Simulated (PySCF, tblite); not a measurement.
# C₄H₁₂BN: bond homolysis, part 3 of 4

tblite 0.8.0 and PySCF 2.14.0. Atoms count from 0. The steps go on from the part before.

## 16. Relaxing the molecule at PBE0-D3(BJ)/def2-SVP

This step treats C₃H₉BN radical, labelled `C[N]B(C)C` (the label fixes atoms and charge, not where charge and spin sit).

What the job is given:

```
{"job": {"xc": "PBE0", "basis": "def2-SVP", "d3": "d3bj", "grid": 1, "kind": "geom"}, "charge": 0, "multiplicity": 2}
C     -1.454648    -0.918046    -1.623360
B     -0.716235    -0.274890    -0.320190
C     -1.660978    -0.072320     0.971597
N      0.557423     0.034442    -0.337476
C      1.874079     0.234600    -0.715489
H     -2.532723    -0.902590    -1.508620
H     -1.187187    -0.371525    -2.522076
H     -1.131702    -1.947788    -1.744302
H     -1.106531     0.332984     1.811362
H     -2.475175     0.607235     0.735686
H     -2.095830    -1.022065     1.270000
H      2.554231    -0.365138    -0.098528
H      2.025740    -0.066397    -1.763299
H      2.147007     1.293883    -0.634780
```

The program printed:

```text
step   0  E = -198.93293878  max force = 0.052327
step   1  E = -198.93685506  max force = 0.005278
step   2  E = -198.93717569  max force = 0.001147
step   3  E = -198.93728281  max force = 0.000953
step   4  E = -198.93729896  max force = 0.011406
step   5  E = -198.93786388  max force = 0.004294
step   6  E = -198.93802318  max force = 0.003390
step   7  E = -198.93821300  max force = 0.001105
step   8  E = -198.93823336  max force = 0.000671
step   9  E = -198.93824048  max force = 0.000604
step  10  E = -198.93824344  max force = 0.000225
optimisation converged
```

Run time: 88 s. Hardware: 1 thread of Arm Neoverse V1, shared host.

The steps of the relaxation:

| step | energy from step 0 (eV) | largest force component (eV/Å) |
| --- | --- | --- |
| 0 | 0.0000 | 2.6908 |
| 1 | -0.1066 | 0.2714 |
| 2 | -0.1153 | 0.0590 |
| 3 | -0.1182 | 0.0490 |
| 4 | -0.1186 | 0.5865 |
| 5 | -0.1340 | 0.2208 |
| 6 | -0.1384 | 0.1743 |
| 7 | -0.1435 | 0.0568 |
| 8 | -0.1441 | 0.0345 |
| 9 | -0.1443 | 0.0311 |
| 10 | -0.1443 | 0.0116 |

Distances of close pairs at the start and the end, largest changes first:

| bond | before (Å) | after (Å) | change (Å) |
| --- | --- | --- | --- |
| B1–N3 | 1.311 | 1.357 | +0.046 |
| C0–B1 | 1.630 | 1.602 | -0.029 |
| B1–C2 | 1.613 | 1.592 | -0.021 |
| C0–H5 | 1.084 | 1.103 | +0.019 |
| C2–H9 | 1.086 | 1.103 | +0.017 |
| C0–H7 | 1.086 | 1.103 | +0.017 |
| C2–H10 | 1.086 | 1.103 | +0.016 |
| C0–H6 | 1.085 | 1.100 | +0.014 |

The next job starts from the end point, and lists it.

| at the end point | value |
| --- | --- |
| rotational constants (GHz, main isotopes) | 7.214, 3.266, 2.348 |
| dipole moment (D) | 1.48 |
| ⟨S²⟩ | 0.757 |

## 17. Single point (C3H9BN radical, C[N]B(C)C): M06-2X/def2-TZVP

Geometry: PBE0-D3(BJ)/def2-SVP.

What the job is given:

```
{"job": {"kind": "sp", "xc": "M06-2X", "basis": "def2-TZVP", "grid": 3}, "charge": 0, "multiplicity": 2}
C     -1.420860    -0.870263    -1.648533
B     -0.734570    -0.380558    -0.286850
C     -1.533535    -0.495750     1.085683
N      0.520353     0.132611    -0.331829
C      1.748921     0.591263    -0.784781
H     -2.373633    -0.332953    -1.790094
H     -0.802922    -0.721892    -2.546052
H     -1.668742    -1.942103    -1.571235
H     -0.952420    -0.181012     1.964034
H     -2.444740     0.124265     1.033701
H     -1.870762    -1.533990     1.242061
H      2.603365     0.037870    -0.352662
H      1.808959     0.446612    -1.885213
H      1.900497     1.672070    -0.605536
```

The program printed:

```text
coarse grid: 48088 points
cycle   1  E = -199.2423416213  dE =  4.392e-01  |g| = 2.616e-01  |ddm| = 1.789e+00
cycle   2  E = -199.2634369531  dE = -2.110e-02  |g| = 2.100e-01  |ddm| = 4.257e-01
cycle   3  E = -199.2864011209  dE = -2.296e-02  |g| = 3.291e-02  |ddm| = 2.460e-01
cycle   4  E = -199.2876270189  dE = -1.226e-03  |g| = 1.510e-02  |ddm| = 4.266e-02
cycle   5  E = -199.2878848068  dE = -2.578e-04  |g| = 7.909e-03  |ddm| = 2.160e-02
cycle   6  E = -199.2879790806  dE = -9.427e-05  |g| = 3.997e-03  |ddm| = 1.285e-02
cycle   7  E = -199.2879956527  dE = -1.657e-05  |g| = 1.421e-03  |ddm| = 6.358e-03
cycle   8  E = -199.2879981407  dE = -2.488e-06  |g| = 4.194e-04  |ddm| = 2.182e-03
final grid: 158576 points
cycle   9  E = -199.2890273506  dE = -7.051e-06  |g| = 1.203e-03  |ddm| = 9.047e-03
cycle  10  E = -199.2890275453  dE = -1.948e-07  |g| = 1.173e-03  |ddm| = 1.733e-03
cycle  11  E = -199.2890281576  dE = -6.122e-07  |g| = 1.924e-04  |ddm| = 6.692e-04
cycle  12  E = -199.2890281851  dE = -2.754e-08  |g| = 1.128e-04  |ddm| = 2.476e-04
cycle  13  E = -199.2890281987  dE = -1.355e-08  |g| = 3.153e-05  |ddm| = 1.579e-04
cycle  14  E = -199.2890282017  dE = -3.053e-09  |g| = 1.298e-05  |ddm| = 8.572e-05
converged SCF energy = -199.2890282017
```

Wall time 58 s (1 thread of Arm Neoverse V1, shared host); peak memory 0.89 GiB.

## 18. Optimising the geometry with GFN2-xTB

This step treats C3H9BN radical, labelled `C[B]N(C)C` (the label fixes atoms and charge, not where charge and spin sit).

What the job is given:

```
{"job": {"kind": "relax", "xc": "GFN2-xTB", "basis": "xTB"}, "charge": 0, "multiplicity": 2}
B     -0.655200    -0.185400    -0.088900
C     -1.802700    -0.058900     1.007800
N      0.683200     0.212900     0.136900
C      1.173600     0.786300     1.345000
C      1.692500     0.116500    -0.861600
H     -1.528200     0.396200     1.978500
H     -2.655300     0.491000     0.611800
H     -2.162600    -1.071300     1.255400
H      1.606700     1.774600     1.205400
H      1.977700     0.140700     1.783000
H      0.381100     0.843600     2.114800
H      2.518900    -0.529600    -0.530900
H      1.288900    -0.299500    -1.786300
H      2.134500     1.110200    -1.111700
```

The program printed:

```text
step      E/eV     max force
  0    -410.63521    2.091
  1    -410.71639    0.733
  2    -410.72658    0.307
  3    -410.73267    0.240
  4    -410.73555    0.142
  5    -410.73689    0.086
  6    -410.73808    0.123
  7    -410.73923    0.140
  8    -410.74038    0.109
  9    -410.74159    0.102
 10    -410.74290    0.111
 11    -410.74410    0.131
 12    -410.74497    0.099
 13    -410.74558    0.070
 14    -410.74608    0.065
 15    -410.74652    0.062
 16    -410.74690    0.058
 17    -410.74720    0.043
 18    -410.74745    0.048
 19    -410.74763    0.052
 20    -410.74774    0.037
 21    -410.74781    0.020
 22    -410.74788    0.025
 23    -410.74796    0.031
 24    -410.74803    0.030
 25    -410.74809    0.018
 26    -410.74813    0.016
 27    -410.74815    0.014
 28    -410.74817    0.014
 29    -410.74818    0.009
 30    -410.71463    0.861
 31    -410.73840    0.427
 32    -410.74694    0.283
 33    -410.74808    0.170
 34    -410.74877    0.078
 35    -410.74887    0.051
 36    -410.74895    0.010
 37    -410.74896    0.009
```

Along the way: (not every step is listed) (the energy doesn't fall at every step)

| step | energy from step 0 (eV) | largest force (eV/Å) |
| --- | --- | --- |
| 0 | 0.0000 | 2.0914 |
| 1 | -0.0812 | 0.7332 |
| 2 | -0.0914 | 0.3070 |
| 3 | -0.0975 | 0.2397 |
| 4 | -0.1003 | 0.1417 |
| 5 | -0.1017 | 0.0861 |
| 6 | -0.1029 | 0.1227 |
| 7 | -0.1040 | 0.1399 |
| 8 | -0.1052 | 0.1092 |
| 10 | -0.1077 | 0.1107 |
| 12 | -0.1098 | 0.0988 |
| 14 | -0.1109 | 0.0650 |
| 16 | -0.1117 | 0.0578 |
| 18 | -0.1122 | 0.0477 |
| 20 | -0.1125 | 0.0373 |
| 22 | -0.1127 | 0.0252 |
| 24 | -0.1128 | 0.0301 |
| 26 | -0.1129 | 0.0164 |
| 28 | -0.1130 | 0.0141 |
| 30 | -0.0794 | 0.8612 |
| 32 | -0.1117 | 0.2827 |
| 33 | -0.1129 | 0.1695 |
| 34 | -0.1136 | 0.0783 |
| 35 | -0.1137 | 0.0513 |
| 36 | -0.1137 | 0.0099 |
| 37 | -0.1138 | 0.0088 |

Close pairs (by a distance rule), those that changed most:

| bond | before (Å) | after (Å) | change (Å) |
| --- | --- | --- | --- |
| B0–N2 | 1.415 | 1.374 | -0.040 |
| N2–C3 | 1.424 | 1.457 | +0.033 |
| N2–C4 | 1.423 | 1.450 | +0.027 |
| C3–H9 | 1.120 | 1.095 | -0.026 |
| C3–H10 | 1.106 | 1.085 | -0.021 |
| C4–H13 | 1.116 | 1.095 | -0.021 |
| C1–H7 | 1.103 | 1.090 | -0.013 |
| C1–H5 | 1.107 | 1.094 | -0.013 |

The next job starts from the end point, and lists it.

## 19. Infrared spectrum with GFN2-xTB

What the job is given:

```
{"job": {"kind": "ir", "xc": "GFN2-xTB", "basis": "xTB"}, "charge": 0, "multiplicity": 2}
B     -0.635059    -0.166834    -0.034204
C     -1.838768    -0.093710     0.987865
N      0.666348     0.229161     0.161439
C      1.229805     0.806780     1.374430
C      1.686732     0.113905    -0.862501
H     -1.547076     0.174414     2.007522
H     -2.571384     0.644916     0.662523
H     -2.372217    -1.041654     1.053260
H      1.641412     1.799605     1.166992
H      2.036993     0.174113     1.757523
H      0.461600     0.897592     2.135925
H      2.507720    -0.524294    -0.518367
H      1.260322    -0.318719    -1.764764
H      2.102747     1.097799    -1.104741
```

The program printed:

```text
mode    cm-1     km/mol
  1     -84.1      1.12
  2     138.1      0.73
  3     167.1      0.19
  4     214.2      0.24
  5     236.8      0.06
  6     359.5      5.15
  7     397.7      1.12
  8     446.4      0.36
  9     755.5      7.38
 10     838.6     45.99
 11     930.3     11.94
 12     974.5     27.97
 13    1032.6      1.19
 14    1070.7      1.51
 15    1126.9      1.40
 16    1149.3     71.38
 17    1154.5      8.66
 18    1385.1      0.73
 19    1395.5     27.22
 20    1410.1     12.52
 21    1455.2     75.79
 22    1473.1      0.68
 23    1484.9      7.29
 24    1487.4      5.80
 25    1492.6      1.35
 26    1503.8     16.41
 27    1517.9     22.78
 28    2917.3     71.42
 29    2917.6     71.00
 30    2925.3     42.75
 31    2941.9     25.09
 32    2951.3    109.11
 33    2996.9     58.66
 34    3011.2     38.60
 35    3031.9     33.27
 36    3059.0     24.06
ZPE 313.630  H(298)-E 335.226  G(298)-E 232.667 kJ/mol  S 343.99 J/(mol K)
```

Which atoms move in the most intense modes:

| cm⁻¹ | km/mol | atoms |
| --- | --- | --- |
| 839 | 46.0 | H6 35 %, H7 28 %, C1 18 %, B0 11 % |
| 1149 | 71.4 | B0 21 %, H12 21 %, C4 12 %, H10 12 % |
| 1455 | 75.8 | N2 25 %, B0 23 % |
| 2917 | 71.4 | H5 88 % |
| 2918 | 71.0 | H13 44 %, H11 43 % |
| 2925 | 42.8 | H9 50 %, H8 40 % |
| 2951 | 109.1 | H8 39 %, H9 33 %, H11 12 %, H13 12 % |
| 2997 | 58.7 | H6 55 %, H7 36 % |

## 20. Geometry optimisation at PBE0-D3(BJ)/def2-SVP

This step treats C₃H₉BN radical, labelled `C[B]N(C)C` (the label fixes atoms and charge, not where charge and spin sit).

Settings changed since step 19:

```diff
@@ -1,2 +1,2 @@
-{"job": {"kind": "ir", "xc": "GFN2-xTB", "basis": "xTB"}, "charge": 0, "multiplicity": 2}
+{"job": {"xc": "PBE0", "basis": "def2-SVP", "d3": "d3bj", "grid": 1, "kind": "geom"}, "charge": 0, "multiplicity": 2}
 B     -0.635059    -0.166834    -0.034204
```

The program printed:

```text
step   0  E = -198.91921495  max force = 0.020332
step   1  E = -198.92072051  max force = 0.004398
step   2  E = -198.92077601  max force = 0.000233
step   3  E = -198.92078152  max force = 0.000123
optimisation converged
```

Wall time 29 s (1 thread of Arm Neoverse V1, shared host).

Along the way:

| step | energy from step 0 (eV) | largest force component (eV/Å) |
| --- | --- | --- |
| 0 | 0.0000 | 1.0455 |
| 1 | -0.0410 | 0.2262 |
| 2 | -0.0425 | 0.0120 |
| 3 | -0.0426 | 0.0063 |

Close pairs (by a distance rule), those that changed most:

| bond | before (Å) | after (Å) | change (Å) |
| --- | --- | --- | --- |
| B0–C1 | 1.581 | 1.564 | -0.017 |
| B0–N2 | 1.374 | 1.389 | +0.015 |
| C1–H6 | 1.090 | 1.103 | +0.013 |
| C1–H7 | 1.090 | 1.102 | +0.012 |
| C1–H5 | 1.094 | 1.105 | +0.012 |
| C3–H10 | 1.085 | 1.097 | +0.011 |
| C3–H8 | 1.095 | 1.105 | +0.010 |
| C3–H9 | 1.095 | 1.105 | +0.010 |

The end geometry stands in the next job.

| at the end point | value |
| --- | --- |
| point group (found at 0.08 Å tolerance) | C1 |
| rotational constants (GHz, main isotopes) | 9.068, 3.370, 2.576 |
| dipole moment (D) | 1.87 |
| ⟨S²⟩ | 0.754 |

## 21. Single point (C3H9BN radical, C[B]N(C)C): M06-2X/def2-TZVP

Geometry: PBE0-D3(BJ)/def2-SVP.

What the job is given:

```
{"job": {"kind": "sp", "xc": "M06-2X", "basis": "def2-TZVP", "grid": 3}, "charge": 0, "multiplicity": 2}
B     -0.627939    -0.142904    -0.002163
C     -1.834835    -0.074561     0.990374
N      0.697304     0.234271     0.173396
C      1.237840     0.797252     1.393407
C      1.677531     0.102266    -0.882011
H     -1.573138     0.210308     2.025942
H     -2.574192     0.655236     0.619041
H     -2.359580    -1.042593     1.028065
H      1.647643     1.807740     1.216302
H      2.058002     0.172474     1.789947
H      0.459325     0.872502     2.162360
H      2.511730    -0.552204    -0.570774
H      1.203834    -0.330978    -1.772216
H      2.107189     1.083900    -1.152229
```

The program printed:

```text
coarse grid: 48088 points
cycle   1  E = -199.2449837993  dE =  5.359e-01  |g| = 2.157e-01  |ddm| = 1.912e+00
cycle   2  E = -199.2664603010  dE = -2.148e-02  |g| = 1.344e-01  |ddm| = 3.757e-01
cycle   3  E = -199.2758275793  dE = -9.367e-03  |g| = 4.061e-02  |ddm| = 2.254e-01
cycle   4  E = -199.2768291789  dE = -1.002e-03  |g| = 1.493e-02  |ddm| = 7.533e-02
cycle   5  E = -199.2769523881  dE = -1.232e-04  |g| = 6.356e-03  |ddm| = 1.838e-02
cycle   6  E = -199.2769900173  dE = -3.763e-05  |g| = 2.541e-03  |ddm| = 1.536e-02
cycle   7  E = -199.2769992917  dE = -9.274e-06  |g| = 1.060e-03  |ddm| = 7.982e-03
final grid: 158576 points
cycle   8  E = -199.2780843011  dE = -1.021e-05  |g| = 1.143e-03  |ddm| = 1.039e-02
cycle   9  E = -199.2780851259  dE = -8.248e-07  |g| = 9.405e-04  |ddm| = 2.276e-03
cycle  10  E = -199.2780856490  dE = -5.231e-07  |g| = 2.796e-04  |ddm| = 9.328e-04
cycle  11  E = -199.2780858246  dE = -1.756e-07  |g| = 1.791e-04  |ddm| = 6.273e-04
cycle  12  E = -199.2780858682  dE = -4.363e-08  |g| = 7.600e-05  |ddm| = 2.871e-04
cycle  13  E = -199.2780858789  dE = -1.069e-08  |g| = 2.398e-05  |ddm| = 1.965e-04
cycle  14  E = -199.2780858796  dE = -6.614e-10  |g| = 6.051e-06  |ddm| = 5.434e-05
converged SCF energy = -199.2780858796
```

It took 63 s on 1 thread of Arm Neoverse V1, shared host; peak memory 0.89 GiB.

## 22. Relaxing the molecule with GFN2-xTB

This step treats C₄H₁₁BN radical, labelled `[CH2]B(C)N(C)C` (the label fixes atoms and charge, not where charge and spin sit).

What the job is given:

```
{"job": {"kind": "relax", "xc": "GFN2-xTB", "basis": "xTB"}, "charge": 0, "multiplicity": 2}
C     -1.083000    -0.786400    -1.500500
B     -0.682100    -0.170600    -0.106700
C     -1.774500    -0.075200     1.034000
N      0.663300     0.235200     0.113100
C      1.172900     0.767900     1.376900
C      1.684700     0.118600    -0.881700
H     -0.925100    -0.058300    -2.327700
H     -0.515000    -1.680000    -1.742700
H     -1.508200     0.391100     1.986100
H     -2.665000     0.482500     0.628100
H     -2.181000    -1.084300     1.243500
H      1.589200     1.774700     1.206500
H      1.975900     0.145700     1.794300
H      0.395400     0.845700     2.112800
H      2.519900    -0.505900    -0.530300
H      1.293700    -0.300000    -1.781900
H      2.128300     1.118300    -1.099800
```

The program printed:

```text
step      E/eV     max force
  0    -496.46561    2.207
  1    -496.60584    1.638
  2    -496.68805    1.064
  3    -496.75927    0.548
  4    -496.79422    0.398
  5    -496.80682    0.319
  6    -496.81810    0.238
  7    -496.82768    0.257
  8    -496.83801    0.227
  9    -496.84975    0.258
 10    -496.86180    0.238
 11    -496.87241    0.242
 12    -496.88034    0.224
 13    -496.88606    0.165
 14    -496.89064    0.154
 15    -496.89424    0.156
 16    -496.89747    0.147
 17    -496.90075    0.122
 18    -496.90391    0.143
 19    -496.90663    0.144
 20    -496.90881    0.112
 21    -496.91050    0.093
 22    -496.91179    0.104
 23    -496.91289    0.110
 24    -496.91393    0.097
 25    -496.91502    0.109
 26    -496.91595    0.061
 27    -496.91637    0.048
 28    -496.91662    0.039
 29    -496.91682    0.037
 30    -496.91694    0.024
 31    -496.91701    0.019
 32    -496.91708    0.020
 33    -496.91715    0.022
 34    -496.91722    0.021
 35    -496.91727    0.016
 36    -496.91732    0.022
 37    -496.91741    0.030
 38    -496.91759    0.049
 39    -496.91801    0.070
 40    -496.91909    0.120
 41    -496.91596    0.531
 42    -496.92135    0.126
 43    -496.92343    0.135
 44    -496.90198    0.950
 45    -496.92548    0.156
 46    -496.92764    0.160
 47    -496.90404    0.472
 48    -496.92644    0.245
 49    -496.94401    0.800
 50    -496.94699    1.099
 51    -496.96415    1.011
 52    -496.97733    1.015
 53    -496.99562    0.419
 54    -497.01190    0.498
 55    -497.02369    1.236
 56    -497.05384    0.598
 57    -497.09211    0.299
 58    -497.15504    0.402
 59    -497.16625    0.424
 60    -497.17197    0.307
 61    -497.17777    0.317
 62    -497.18183    0.269
 63    -497.18811    0.227
 64    -497.19296    0.194
 65    -497.19537    0.186
 66    -497.19950    0.152
 67    -497.20313    0.146
 68    -497.20650    0.147
 69    -497.20877    0.157
 70    -497.21083    0.162
 71    -497.21323    0.144
 72    -497.21598    0.114
 73    -497.21843    0.145
 74    -497.22014    0.137
 75    -497.22192    0.109
 76    -497.22365    0.075
 77    -497.22457    0.072
 78    -497.22525    0.079
 79    -497.22581    0.066
 80    -497.22656    0.061
 81    -497.22730    0.058
 82    -497.22786    0.045
 83    -497.22824    0.042
 84    -497.22854    0.035
 85    -497.22881    0.033
 86    -497.22901    0.034
 87    -497.22918    0.033
 88    -497.22939    0.035
 89    -497.22964    0.036
 90    -497.22992    0.044
 91    -497.23026    0.049
 92    -497.23072    0.057
 93    -497.23138    0.071
 94    -497.23240    0.117
 95    -497.23382    0.143
 96    -497.23601    0.174
 97    -497.23913    0.163
 98    -497.24307    0.152
 99    -497.22108    0.823
100    -497.24679    0.090
101    -497.24789    0.072
102    -497.25003    0.138
103    -497.25085    0.086
104    -497.25291    0.080
105    -497.25434    0.080
106    -497.25551    0.103
107    -497.25630    0.089
108    -497.25712    0.075
109    -497.25770    0.062
110    -497.25825    0.066
111    -497.25877    0.049
112    -497.25933    0.050
113    -497.25980    0.054
114    -497.26023    0.044
115    -497.26056    0.038
116    -497.26072    0.027
117    -497.26079    0.019
118    -497.26083    0.033
119    -497.26087    0.019
120    -497.26096    0.016
121    -497.26101    0.013
122    -497.26107    0.015
123    -497.26112    0.015
124    -497.26117    0.014
125    -497.26119    0.012
126    -497.26121    0.011
127    -497.26122    0.012
128    -497.26124    0.013
129    -497.26127    0.016
130    -497.26133    0.026
131    -497.26141    0.033
132    -497.26153    0.035
133    -497.26169    0.028
134    -497.26188    0.021
135    -497.26203    0.021
136    -497.26213    0.021
137    -497.26221    0.026
138    -497.26231    0.032
139    -497.26244    0.032
140    -497.26262    0.038
141    -497.26285    0.039
142    -497.26314    0.045
143    -497.26351    0.066
144    -497.26392    0.066
145    -497.26425    0.047
146    -497.26440    0.026
147    -497.26446    0.024
148    -497.26439    0.041
149    -497.26451    0.015
150    -497.26451    0.023
151    -497.26454    0.009
```

Along the way: (not every step is listed) (the energy doesn't fall at every step)

| step | energy from step 0 (eV) | largest force (eV/Å) |
| --- | --- | --- |
| 0 | 0.0000 | 2.2070 |
| 1 | -0.1402 | 1.6378 |
| 2 | -0.2224 | 1.0645 |
| 3 | -0.2937 | 0.5476 |
| 4 | -0.3286 | 0.3977 |
| 5 | -0.3412 | 0.3190 |
| 6 | -0.3525 | 0.2381 |
| 7 | -0.3621 | 0.2568 |
| 8 | -0.3724 | 0.2271 |
| 21 | -0.4449 | 0.0927 |
| 34 | -0.4516 | 0.0206 |
| 47 | -0.4384 | 0.4716 |
| 60 | -0.7064 | 0.3068 |
| 73 | -0.7528 | 0.1450 |
| 86 | -0.7634 | 0.0340 |
| 99 | -0.7555 | 0.8231 |
| 112 | -0.7937 | 0.0503 |
| 125 | -0.7956 | 0.0119 |
| 138 | -0.7967 | 0.0316 |
| 146 | -0.7988 | 0.0258 |
| 147 | -0.7988 | 0.0236 |
| 148 | -0.7988 | 0.0410 |
| 149 | -0.7989 | 0.0153 |
| 150 | -0.7989 | 0.0229 |
| 151 | -0.7989 | 0.0094 |

Close pairs (by a distance rule), those that changed most:

| bond | before (Å) | after (Å) | change (Å) |
| --- | --- | --- | --- |
| C0–B1 | 1.576 | 1.506 | -0.069 |
| C2–H9 | 1.126 | 1.087 | -0.039 |
| C0–H6 | 1.113 | 1.079 | -0.035 |
| N3–C4 | 1.463 | 1.440 | -0.023 |
| B1–C2 | 1.582 | 1.601 | +0.019 |
| C5–H16 | 1.115 | 1.096 | -0.019 |
| C2–H10 | 1.108 | 1.090 | -0.018 |
| C5–H15 | 1.067 | 1.084 | +0.017 |

The final coordinates are the input of the step that follows.

## 23. Vibrational analysis with GFN2-xTB

What the job is given:

```
{"job": {"kind": "ir", "xc": "GFN2-xTB", "basis": "xTB"}, "charge": 0, "multiplicity": 2}
C     -1.010854    -0.626966    -1.568784
B     -0.617485    -0.129941    -0.202267
C     -1.757828     0.058830     0.906219
N      0.727229     0.169827     0.125723
C      1.153756     0.636403     1.419735
C      1.847354     0.062404    -0.772683
H     -2.039246    -0.845583    -1.809521
H     -0.350195    -0.815954    -2.400882
H     -1.810285     1.083229     1.273835
H     -2.741699    -0.184328     0.512324
H     -1.598394    -0.582932     1.772410
H      1.611986     1.628956     1.338107
H      1.904035    -0.041691     1.842265
H      0.314204     0.695705     2.102690
H      2.586474    -0.645416    -0.380206
H      1.526984    -0.277173    -1.750841
H      2.343022     1.033589    -0.884101
```

The program printed:

```text
mode    cm-1     km/mol
  1      48.1      0.03
  2     112.6      0.50
  3     124.6      0.23
  4     174.5      0.64
  5     253.1      0.54
  6     276.1      0.04
  7     297.0      1.58
  8     342.2      0.14
  9     414.7      0.61
 10     429.1      6.28
 11     431.7      0.43
 12     685.8      2.35
 13     709.5     20.24
 14     801.5      0.27
 15     869.2     60.45
 16     874.2      8.31
 17    1001.1      2.76
 18    1043.4      2.55
 19    1081.3      0.11
 20    1128.4      0.73
 21    1139.4     91.85
 22    1195.7      5.40
 23    1236.9     63.05
 24    1367.7     19.54
 25    1398.5     12.27
 26    1408.5      0.47
 27    1422.2      1.01
 28    1465.8      4.07
 29    1468.4      0.56
 30    1480.4     11.85
 31    1484.3      3.79
 32    1501.4      4.65
 33    1524.0      0.41
 34    1526.9      0.08
 35    2906.5     92.28
 36    2908.3      4.61
 37    2933.4     15.15
 38    2940.7    134.72
 39    2998.4     65.67
 40    3006.5     38.47
 41    3040.6     35.39
 42    3076.8     19.12
 43    3083.1     11.28
 44    3084.0     55.39
 45    3104.0     62.90
ZPE 381.611  H(298)-E 407.503  G(298)-E 295.518 kJ/mol  S 375.60 J/(mol K)
```

Which atoms move in the most intense modes:

| cm⁻¹ | km/mol | atoms |
| --- | --- | --- |
| 869 | 60.5 | H10 30 %, H8 27 %, C2 17 %, B1 17 % |
| 1139 | 91.8 | B1 37 %, H13 13 %, H15 10 % |
| 1237 | 63.0 | B1 40 %, N3 29 % |
| 2906 | 92.3 | H11 36 %, H12 29 %, H14 14 %, H16 13 % |
| 2941 | 134.7 | H16 26 %, H14 25 %, H12 25 %, H11 20 % |
| 2998 | 65.7 | H10 54 %, H8 37 % |
| 3084 | 55.4 | H13 53 %, H15 29 % |
| 3104 | 62.9 | H6 82 % |

(Part 3 of 4 ends here.)
